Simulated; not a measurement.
The input, for the program:

```yaml
crystal:
  periodic: [false, false, false]
  atoms:
    - {symbol: Mo, position_ang: [0.000000, 0.000000, 0.000000]}
    - {symbol: Si, position_ang: [0.000000, 0.000000, 2.214400]}
basis:
  gaussian: {orbitals: def2-SVP}
magnetization: {spin_polarized: true, initial_magnetization: 2}
correlation: {method: ccsdt_q, electrons: outside_noble_gas}
```

```sh
$ dft run in.yaml --threads 1 --pin off --events-out ev --progress --plain --max-ram 2393MiB
```

(1) Roughly how long does this take on 1 thread of Arm Neoverse V2, shared host, and how much host memory?

```
804 factors; integrals over basis functions are off by at most 2.3e-7 eV
mean field evaluation 1: about -9691.1285 eV, gradient 1.0e1 eV
mean field evaluation 2: about -9691.1841 eV, gradient 1.0e1 eV
mean field evaluation 4: about -9691.9836 eV, gradient 4.2e0 eV
mean field evaluation 8: about -9692.0874 eV, gradient 1.3e0 eV
mean field evaluation 16: about -9693.9236 eV, gradient 2.4e-1 eV
mean field evaluation 32: about -9694.9118 eV, gradient 6.2e-2 eV
mean field evaluation 64: about -9694.9029 eV, gradient 2.2e-1 eV
mean field evaluation 96: about -9692.2697 eV, gradient 4.9e-1 eV
mean field evaluation 128: about -9692.3163 eV, gradient 4.2e-4 eV
mean field evaluation 160: about -9693.5394 eV, gradient 2.0e-1 eV
...
mean field -9694.91184876 eV, -356.2814389947 hartree, gradient 3.0e-6 eV, S^2 4.511114; 26 other end points of the search recorded, 0 dependent functions left out
determinant -9694.91184876 eV, -356.2814389947 hartree, with singles and doubles -9699.64842583 eV, -356.4555049916 hartree
determinant -9693.92333431 eV, -356.2451117587 hartree, with singles and doubles -9699.16788732 eV, -356.4378455269 hartree
determinant -9693.91724415 eV, -356.2448879495 hartree, with singles and doubles -9698.96896425 eV, -356.4305352389 hartree
determinant -9693.86604152 eV, -356.2430062876 hartree, with singles and doubles -9698.98594081 eV, -356.4311591160 hartree
determinant -9693.60534350 eV, -356.2334258118 hartree, with singles and doubles -9699.21919628 eV, -356.4397310963 hartree
determinant -9693.04914805 eV, -356.2129860060 hartree, with singles and doubles -9698.39121402 eV, -356.4093033095 hartree
determinant -9692.31628928 eV, -356.1860539430 hartree, with singles and doubles -9698.18240716 eV, -356.4016297989 hartree
determinant -9692.19966015 eV, -356.1817679015 hartree, with singles and doubles -9699.12928987 eV, -356.4364270969 hartree
determinant -9691.91086173 eV, -356.1711547555 hartree, with singles and doubles -9697.28232010 eV, -356.3685522097 hartree
determinant -9691.89294198 eV, -356.1704962169 hartree, with singles and doubles -9697.11514185 eV, -356.3624085223 hartree
determinant -9691.67236426 eV, -356.1623901351 hartree, with singles and doubles -9696.84838031 eV, -356.3526052166 hartree
determinant -9694.91184876 eV, -356.2814389947 hartree, with singles and doubles -9699.70883522 eV, -356.4577249955 hartree
determinant -9693.92333431 eV, -356.2451117587 hartree, with singles and doubles -9699.24535998 eV, -356.4406925947 hartree
determinant -9693.60534350 eV, -356.2334258118 hartree, with singles and doubles -9699.39569847 eV, -356.4462174323 hartree
determinant -9692.19966015 eV, -356.1817679015 hartree, with singles and doubles -9699.15157451 eV, -356.4372460421 hartree
9 core orbitals not correlated: weight in the atoms' cores, before any rotation towards them, 0.998 or more for the frozen orbitals, at most 0.001 for the correlated occupied ones
reference -9694.91184876 eV, -356.2814389947 hartree; 6, 4 occupied and 34, 36 virtual orbitals, 804 factors
second order -3.78601399 eV of doubles, -0.00000000 eV of singles
...
cycle  35  -5.20126103 eV  change    1.7e-5 eV  update   3.4e-5
cycle  36  -5.20121221 eV  change    4.9e-5 eV  update   2.8e-5
cycle  37  -5.20120971 eV  change    2.5e-6 eV  update   2.0e-5
cycle  38  -5.20121130 eV  change   -1.6e-6 eV  update   1.2e-5
cycle  39  -5.20121952 eV  change   -8.2e-6 eV  update   8.5e-6
cycle  40  -5.20122645 eV  change   -6.9e-6 eV  update   4.9e-6
cycle  41  -5.20122954 eV  change   -3.1e-6 eV  update   3.3e-6
cycle  42  -5.20123145 eV  change   -1.9e-6 eV  update   2.4e-6
cycle  43  -5.20123186 eV  change   -4.0e-7 eV  update   1.7e-6
cycle  44  -5.20123153 eV  change    3.3e-7 eV  update   1.1e-6
perturbative correction -0.04902236 eV, -0.0018015387 hartree
Total energy: -9700.16210265 eV, -356.4743822665 hartree
```

The determinant's ⟨S²⟩ is 4.51 against 2.00 for a pure state. The T1 diagnostic is 0.117.

Results:

(1) 55 s wall and 0.35 GiB.
